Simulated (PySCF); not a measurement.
# One shape, several levels: [CHO2]− (formate(1-))

We compute a comparison of 5 runs (B3LYP/STO-6G, M06-2X/STO-6G, SVWN5/STO-6G, UPBE0/STO-6G, r2SCAN/STO-6G) of [CHO2]− (formate(1-)). The job is set up through a Python script.

Program for the calculation: PySCF 2.14.0.

5 further runs of the same task are left out: 2 that didn't finish, 3 set aside as unsound or not needed.

### Step 1. The structure to begin with

The species is [CHO2]− (4 atoms), meant as a singlet with charge -1. SMILES: `O=C[O-]`. One bond was lengthened or shortened from a relaxed shape.

Bond lengths: O1–C2 1.495 Å, C2–O3 1.246 Å, C2–H4 1.139 Å. Angles: O1–C2–O3 130.4°, O1–C2–H4 114.8°, O3–C2–H4 114.8°.

### Step 2. The energy at B3LYP/STO-6G (run 1)

run.py

```python
from pyscf import gto, dft

mol = gto.M(
    atom='''
O       -1.418804       0.029553       0.500406
C       -0.008510      -0.020630       0.007780
O        0.790720      -0.973690      -0.058790
H        0.401570       0.973130      -0.367300
''',
    verbose=3,
    basis='sto-6g',
    max_memory=1860,
    charge=-1,
    spin=0,
)

mf = dft.RKS(mol, xc='b3lyp')
mf.grids.level = 5
mf.conv_tol = 1e-10
mf.kernel()
if not mf.converged:
    mf = mf.newton().run(mf.mo_coeff, mf.mo_occ)

etot = mf.e_tot
print(f'total energy: {etot:.8f} hartree')
```

Run with:

```sh
OMP_NUM_THREADS=1 python run.py
```

Output:

```text
converged SCF energy = -188.19596873984
total energy: -188.19596874 hartree
```

Wall time 1.7 s (1 thread of AMD EPYC 9R45 (Zen 5), shared host); peak memory 0.18 GiB.

### Step 3. The energy at M06-2X/STO-6G (run 2)

job.py

```python
from pyscf import gto, dft

mol = gto.M(
    atom='''
O       -1.418804       0.029553       0.500406
C       -0.008510      -0.020630       0.007780
O        0.790720      -0.973690      -0.058790
H        0.401570       0.973130      -0.367300
''',
    verbose=3,
    max_memory=1860,
    spin=0,
    charge=-1,
    basis='sto-6g',
)

myscf = dft.RKS(mol)
myscf.xc = 'm06-2x'
myscf.grids.level = 5
myscf.conv_tol = 1e-10
myscf.kernel()
if not myscf.converged:
    myscf = myscf.newton().run(myscf.mo_coeff, myscf.mo_occ)

e_tot = myscf.e_tot
print('E = %.10f Eh' % e_tot)
```

Run with:

```sh
OMP_NUM_THREADS=1 python job.py
```

Output:

```text
converged SCF energy = -188.124416939259
E = -188.1244169393 Eh
```

Wall time 2 s (1 thread of AMD EPYC 9R45 (Zen 5), shared host); peak memory 0.19 GiB.

Runs 3 to 4 aren't shown in full; the table further down has their settings and results.

### Step 4. The energy at r2SCAN/STO-6G (run 5)

input.xyz

```xyz
4
CHO2
O     -1.418804     0.029553     0.500406
C     -0.008510    -0.020630     0.007780
O      0.790720    -0.973690    -0.058790
H      0.401570     0.973130    -0.367300
```

job.py

```python
from pyscf import gto, dft

molecule = gto.M(
    atom='input.xyz',
    spin=0,
    verbose=3,
    basis='sto-6g',
    max_memory=1860,
    charge=-1,
)

calc0 = dft.RKS(molecule)
calc0.xc = 'r2scan'
calc0.conv_tol = 1e-10
calc0.grids.level = 5
calc0.kernel()
if not calc0.converged:
    calc0 = calc0.newton().run(calc0.mo_coeff, calc0.mo_occ)

e_final = calc0.e_tot
print('E(%s) = %.9f' % ('R2SCAN', e_final))
```

Run with:

```sh
OMP_NUM_THREADS=1 python job.py
```

Output:

```text
converged SCF energy = -188.152845969562
E(R2SCAN) = -188.152845970
```

It took 2.2 s on 1 thread of AMD EPYC 9R45 (Zen 5), shared host; peak memory 0.18 GiB.

### Step 5. Overview of the runs

| run | level | follow instability | energy (Eh) | HOMO energy (eV) | LUMO energy (eV) | HOMO–LUMO gap (eV) | wall time |
| --- | --- | --- | --- | --- | --- | --- | --- |
| 1 | B3LYP/STO-6G | – | -188.195969 | 7.03 | 12.42 | 5.39 | 1.7 s |
| 2 | M06-2X/STO-6G | – | -188.124417 | 5.01 | 13.81 | 8.80 | 2 s |
| 3 | SVWN5/STO-6G | – | -186.747593 | 8.92 | 11.81 | 2.89 | 1.4 s |
| 4 | UPBE0/STO-6G | yes | -188.016476 | 6.73 | 12.68 | 5.95 | 5.1 s |
| 5 | r2SCAN/STO-6G | – | -188.152846 | 8.29 | 11.72 | 3.43 | 2.2 s |

### Step 6. Results

```
                                                    quantity          value
                                         run 5: total energy  -188.15285 Eh
                                          run 5: HOMO energy        8.29 eV
                                          run 5: LUMO energy       11.72 eV
run 5: HOMO–LUMO gap (to an unbound level, set by the basis)        3.43 eV
```

In words: The HOMO–LUMO gap runs from 2.89 eV (SVWN5/STO-6G) to 8.80 eV (M06-2X/STO-6G). The empty levels of an anion lie above zero and hang on the basis. Totals of different functionals can't be ranked against each other. In runs 1, 2, 3, 4, 5 the HOMO lies above zero, so the outermost electron may be held by the basis alone. In runs 1, 2, 3, 4, 5 the basis is minimal, so the values are rough. All runs together took 12 s, the longest 5.1 s.
